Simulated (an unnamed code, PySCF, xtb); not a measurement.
Pair of molecules: HCl (SMILES Cl) (first 2 atoms) with HCl (SMILES Cl); geometry from B3LYP-D3(BJ)/def2-TZVP, rigid monomers moved along the line of their centres of mass till Cl1···H4 is 2.86 Å.
(charge 0, multiplicity 1):
```xyz
4

Cl    -0.1630     0.3794    -0.1016
H      0.9635    -0.2287    -0.1961
Cl     0.4289     0.1149     3.9692
H      0.0559     0.3002     2.7503
```

Interaction energies are E(AB) − E(A) − E(B) at the monomers' geometry in the complex; basis-set methods are counterpoise corrected. Rows marked so take none.

Cores are frozen in the correlated methods. CBS: X⁻³ extrapolation of the correlation energy, Hartree–Fock from the larger set. Rows in 6-31G* carry no dispersion term and start afresh at each structure (6-31G* with six Cartesian d functions).

Programs: unnamed code; PySCF for 6-31G* rows, the dispersion terms; xtb for the GFN methods. Each number belongs to the level named beside it.

```
level                                                                 interaction energy (meV)
--------------------------------------------------------------------  ------------------------
GFN2-xTB                                                                                 -67.7
HF/aug-cc-pV(T+d)Z                                                                       -33.1
r2SCAN-D4/def2-TZVPPD                                                                    -75.4
B3LYP/def2-TZVPPD                                                                          ___
PBE0/def2-TZVPPD                                                                         -63.1
M06-2X/6-31G* (no counterpoise)                                                          -76.7
MP2/aug-cc-pV(D+d)Z                                                                        ___
CCSD(T)/aug-cc-pV(D+d)Z                                                                  -63.5
MP2/CBS(aug-cc-pV(T+d)Z, aug-cc-pV(Q+d)Z) + ΔCCSD(T)/aug-cc-pV(T+d)Z                     -74.8
```

Q: Some entries are withheld; supply them.

A: 
- B3LYP/def2-TZVPPD, interaction energy (meV): -47.1
- MP2/aug-cc-pV(D+d)Z, interaction energy (meV): -70.8
